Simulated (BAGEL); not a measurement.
**B3LYP/6-31G(d) (density fitting with cc-pvqz-jkfit, spherical functions) run of C4H11P (tert-butylphosphine)**

Aim: the energy change on altering one bond length of C4H11P (tert-butylphosphine) at B3LYP/6-31G* (density fitting with cc-pvqz-jkfit, spherical functions), from 2 runs. 

The calculation is run with BAGEL 1.2.2.

### 1 The system as given

The species is C4H11P (16 atoms), meant as a singlet with charge 0. As SMILES, `CC(C)(C)P`. The coordinates come from a PBE0-D4/def2-TZVP relaxation. This is one conformer, not always the lowest.

Bond lengths: C1–C2 1.523 Å, C2–C3 1.527 Å, C2–C4 1.527 Å, C2–P5 1.872 Å, C1–H6 1.092 Å, C1–H7 1.096 Å, C1–H8 1.092 Å, C3–H9 1.093 Å, C3–H10 1.093 Å, C3–H11 1.095 Å, C4–H12 1.093 Å, C4–H13 1.093 Å, C4–H14 1.095 Å, P5–H15 1.422 Å, P5–H16 1.422 Å. Some angles: C1–C2–C3 110.1°, C1–C2–C4 110.0°, C1–C2–P5 112.6°, C3–C2–C4 109.8°, C3–C2–P5 107.1°, C4–C2–P5 107.1°, C2–C1–H6 111.4°, C2–C1–H7 110.3°, C2–C1–H8 111.4°, C2–C3–H9 111.6°.

### 2 The energy at B3LYP/6-31G(d) (density fitting with cc-pvqz-jkfit, spherical functions)

File calc.json:

```json
{ "bagel": [

{
  "title": "molecule",
  "basis": "6-31gs.json",
  "df_basis": "cc-pvqz-jkfit",
  "angstrom": "true",
  "geometry": [
    { "atom": "C", "xyz": [   -0.741780,    0.582300,   -1.051100 ] },
    { "atom": "C", "xyz": [    0.035910,   -0.030370,    0.105610 ] },
    { "atom": "C", "xyz": [    1.479480,    0.466250,    0.087120 ] },
    { "atom": "C", "xyz": [    0.012170,   -1.553500,    0.003740 ] },
    { "atom": "P", "xyz": [   -0.680560,    0.421300,    1.774860 ] },
    { "atom": "H", "xyz": [   -0.742250,    1.673450,   -0.997130 ] },
    { "atom": "H", "xyz": [   -0.290390,    0.293200,   -2.007510 ] },
    { "atom": "H", "xyz": [   -1.780850,    0.244920,   -1.055490 ] },
    { "atom": "H", "xyz": [    2.060940,    0.041070,    0.909040 ] },
    { "atom": "H", "xyz": [    1.529020,    1.555730,    0.165270 ] },
    { "atom": "H", "xyz": [    1.962690,    0.177600,   -0.852030 ] },
    { "atom": "H", "xyz": [   -1.010560,   -1.939840,    0.019660 ] },
    { "atom": "H", "xyz": [    0.562950,   -2.019500,    0.824670 ] },
    { "atom": "H", "xyz": [    0.474130,   -1.873090,   -0.936090 ] },
    { "atom": "H", "xyz": [   -0.829160,    1.815640,    1.538880 ] },
    { "atom": "H", "xyz": [   -2.041750,    0.144830,    1.470480 ] }
  ]
},
{
  "title": "ks",
  "xc_func": "b3lyp"
},
{
  "title": "print",
  "file": "orbitals.molden",
  "orbitals": "true"
}

]}
```

The basis set 6-31G* is read from a file made from the Basis Set Exchange's data (not shown).

On the command line:

```
$ BAGEL_NUM_THREADS=1 BAGEL calc.json > calc.out
```

Log:

```text
* using 1 threads per process

  ===============================================================
  ===============================================================

  *** Geometry ***

  { "atom" : "C", "xyz" : [     -1.401761,      1.100388,     -1.986291 ] },
  { "atom" : "C", "xyz" : [      0.067860,     -0.057391,      0.199574 ] },
  { "atom" : "C", "xyz" : [      2.795812,      0.881085,      0.164633 ] },
  { "atom" : "C", "xyz" : [      0.022998,     -2.935690,      0.007068 ] },
  { "atom" : "P", "xyz" : [     -1.286072,      0.796142,      3.353999 ] },
  { "atom" : "H", "xyz" : [     -1.402649,      3.162362,     -1.884303 ] },
  { "atom" : "H", "xyz" : [     -0.548758,      0.554068,     -3.793644 ] },
  { "atom" : "H", "xyz" : [     -3.365319,      0.462832,     -1.994587 ] },
  { "atom" : "H", "xyz" : [      3.894612,      0.077611,      1.717837 ] },
  { "atom" : "H", "xyz" : [      2.889429,      2.939904,      0.312315 ] },
  { "atom" : "H", "xyz" : [      3.708947,      0.335615,     -1.610103 ] },
  { "atom" : "H", "xyz" : [     -1.909682,     -3.665766,      0.037152 ] },
  { "atom" : "H", "xyz" : [      1.063821,     -3.816302,      1.558400 ] },
  { "atom" : "H", "xyz" : [      0.895976,     -3.539627,     -1.768954 ] },
  { "atom" : "H", "xyz" : [     -1.566885,      3.431062,      2.908062 ] },
  { "atom" : "H", "xyz" : [     -3.858348,      0.273689,      2.778804 ] },

  Number of auxiliary basis functions:     1133

  Since a DF basis is specified, we compute 2- and 3-index integrals:
    o Being stored without compression. Storage requirement is 0.084 GB

  Number of basis functions:       96
  Number of electrons      :       50

    * METHOD: MOLECULE                             0.97

  *** Kohn-Sham DFT ***

    * Removing 34369 points whose weight is below 1.00e-10
    * Grid points: 204127

  === Nuclear Repulsion ===
   248.0795958961

       - DIIS with orbital gradients will be used.

  === KS iteration (b3lyp / 6-31gs.json) ===
      0       -437.48643103          0.21437860           0.63
      1       -467.33071720          0.11312329           0.65
      2       -431.79796339          0.15838873           0.66
      3       -482.97621405          0.14254529           0.65
      4       -489.59795805          0.09613323           0.68
      5       -499.75433536          0.03035926           0.65
      6       -499.97255642          0.02418641           0.66
      7       -500.37155641          0.00486249           0.65
      8       -500.38877040          0.00162459           0.66
      9       -500.39076535          0.00039088           0.66
     10       -500.39087711          0.00010601           0.65
     11       -500.39088450          0.00002693           0.66
     12       -500.39088491          0.00000998           0.65
     13       -500.39088498          0.00000254           0.65
     14       -500.39088499          0.00000044           0.64
     15       -500.39088499          0.00000018           0.66
     16       -500.39088499          0.00000004           0.66
     17       -500.39088499          0.00000001           0.65
     18       -500.39088499          0.00000000           0.66
    * SCF iteration converged.

    * Permanent dipole moment:
           (   -0.008658,    -0.015750,     0.537925) a.u.

    * METHOD: KS                                  13.56

    * METHOD: PRINT                                0.01

  ===============================================================
```

Run time: 15 s. Hardware: 1 thread of AMD EPYC 9R45 (Zen 5), shared host; peak memory 0.91 GiB.

### 3 The distorted shape, same level

File dft.json:

```json
{ "bagel" : [

{
  "title" : "molecule",
  "basis" : "6-31gs.json",
  "df_basis" : "cc-pvqz-jkfit",
  "angstrom" : true,
  "geometry" : [
    { "atom" : "C", "xyz" : [       0.089511,       0.852216,      -1.047588 ] },
    { "atom" : "C", "xyz" : [       0.867201,       0.239546,       0.109122 ] },
    { "atom" : "C", "xyz" : [       2.310771,       0.736166,       0.090632 ] },
    { "atom" : "C", "xyz" : [       0.843461,      -1.283584,       0.007252 ] },
    { "atom" : "P", "xyz" : [       0.150731,       0.691216,       1.778372 ] },
    { "atom" : "H", "xyz" : [       0.089041,       1.943366,      -0.993618 ] },
    { "atom" : "H", "xyz" : [       0.540901,       0.563116,      -2.003998 ] },
    { "atom" : "H", "xyz" : [      -1.780850,       0.244920,      -1.055490 ] },
    { "atom" : "H", "xyz" : [       2.892231,       0.310986,       0.912552 ] },
    { "atom" : "H", "xyz" : [       2.360311,       1.825646,       0.168782 ] },
    { "atom" : "H", "xyz" : [       2.793981,       0.447516,      -0.848518 ] },
    { "atom" : "H", "xyz" : [      -0.179269,      -1.669924,       0.023172 ] },
    { "atom" : "H", "xyz" : [       1.394241,      -1.749584,       0.828182 ] },
    { "atom" : "H", "xyz" : [       1.305421,      -1.603174,      -0.932578 ] },
    { "atom" : "H", "xyz" : [       0.002131,       2.085556,       1.542392 ] },
    { "atom" : "H", "xyz" : [      -1.210459,       0.414746,       1.473992 ] }
  ]
},

{
  "title" : "ks",
  "xc_func" : "b3lyp"
},

{
  "title" : "print",
  "file" : "orbitals.molden",
  "orbitals" : true
}

]}
```

The basis set 6-31G* is read from a file made from the Basis Set Exchange's data (not shown).

On the command line:

```
$ BAGEL_NUM_THREADS=1 BAGEL dft.json > dft.out
```

Log:

```text
* using 1 threads per process

  ===============================================================
  ===============================================================

  *** Geometry ***

  { "atom" : "C", "xyz" : [      0.169151,      1.610455,     -1.979654 ] },
  { "atom" : "C", "xyz" : [      1.638772,      0.452676,      0.206211 ] },
  { "atom" : "C", "xyz" : [      4.366724,      1.391152,      0.171270 ] },
  { "atom" : "C", "xyz" : [      1.593910,     -2.425622,      0.013704 ] },
  { "atom" : "P", "xyz" : [      0.284840,      1.306209,      3.360636 ] },
  { "atom" : "H", "xyz" : [      0.168263,      3.672430,     -1.877666 ] },
  { "atom" : "H", "xyz" : [      1.022155,      1.064135,     -3.787007 ] },
  { "atom" : "H", "xyz" : [     -3.365319,      0.462832,     -1.994587 ] },
  { "atom" : "H", "xyz" : [      5.465524,      0.587678,      1.724473 ] },
  { "atom" : "H", "xyz" : [      4.460341,      3.449971,      0.318952 ] },
  { "atom" : "H", "xyz" : [      5.279859,      0.845683,     -1.603467 ] },
  { "atom" : "H", "xyz" : [     -0.338769,     -3.155699,      0.043789 ] },
  { "atom" : "H", "xyz" : [      2.634734,     -3.306235,      1.565037 ] },
  { "atom" : "H", "xyz" : [      2.466888,     -3.029560,     -1.762317 ] },
  { "atom" : "H", "xyz" : [      0.004027,      3.941130,      2.914698 ] },
  { "atom" : "H", "xyz" : [     -2.287436,      0.783756,      2.785441 ] },

  Number of auxiliary basis functions:     1133

  Since a DF basis is specified, we compute 2- and 3-index integrals:
    o Being stored without compression. Storage requirement is 0.084 GB

  Number of basis functions:       96
  Number of electrons      :       50

    * METHOD: MOLECULE                             1.03

  *** Kohn-Sham DFT ***

    * Removing 33400 points whose weight is below 1.00e-10
    * Grid points: 205096

  === Nuclear Repulsion ===
   245.4420523029

       - DIIS with orbital gradients will be used.

  === KS iteration (b3lyp / 6-31gs.json) ===
      0       -437.67223972          0.20402409           0.64
      1       -466.98149927          0.11544340           0.62
      2       -435.25354890          0.17486980           0.60
      3       -485.60425931          0.12912903           0.60
      4       -491.37523985          0.08617921           0.60
      5       -499.70443043          0.03007244           0.60
      6       -499.98788345          0.01964311           0.64
      7       -500.21167373          0.00836250           0.64
      8       -500.24304071          0.00543240           0.63
      9       -500.26722450          0.00106459           0.63
     10       -500.26801334          0.00015223           0.63
     11       -500.26803030          0.00004235           0.64
     12       -500.26803153          0.00001045           0.64
     13       -500.26803160          0.00000395           0.65
     14       -500.26803161          0.00000184           0.64
     15       -500.26803162          0.00000033           0.68
     16       -500.26803162          0.00000009           0.67
     17       -500.26803162          0.00000005           0.65
     18       -500.26803162          0.00000002           0.66
     19       -500.26803162          0.00000000           0.65
    * SCF iteration converged.

    * Permanent dipole moment:
           (   -0.471147,    -0.115472,     0.430715) a.u.

    * METHOD: KS                                  13.88

    * METHOD: PRINT                                0.01

  ===============================================================
```

Wall time 15 s (1 thread of AMD EPYC 9R45 (Zen 5), shared host); peak memory 0.92 GiB.

### 4 Results

Level: B3LYP/6-31G* (density fitting with cc-pvqz-jkfit, spherical functions).

```
                                                         quantity          value
                                        first shape: total energy  -500.39088 Eh
                                       first shape: dipole moment         1.37 D
                                         first shape: HOMO energy       -6.66 eV
                                         first shape: LUMO energy        0.88 eV
                                       first shape: HOMO–LUMO gap        7.54 eV
                                    distorted shape: total energy  -500.26803 Eh
                                   distorted shape: dipole moment         1.65 D
                                     distorted shape: HOMO energy       -6.67 eV
                                     distorted shape: LUMO energy       -1.55 eV
                                   distorted shape: HOMO–LUMO gap        5.12 eV
energy change with the C1–H8 bond stretched from 1.092 to 1.966 Å       3.343 eV
```

With the C1–H8 bond stretched from 1.092 to 1.966 Å the energy rises by 3.34 eV (323 kJ/mol). The first shape isn't relaxed at this level, so the change isn't measured from a minimum. A restricted reference can't describe the breaking bond well at this length.
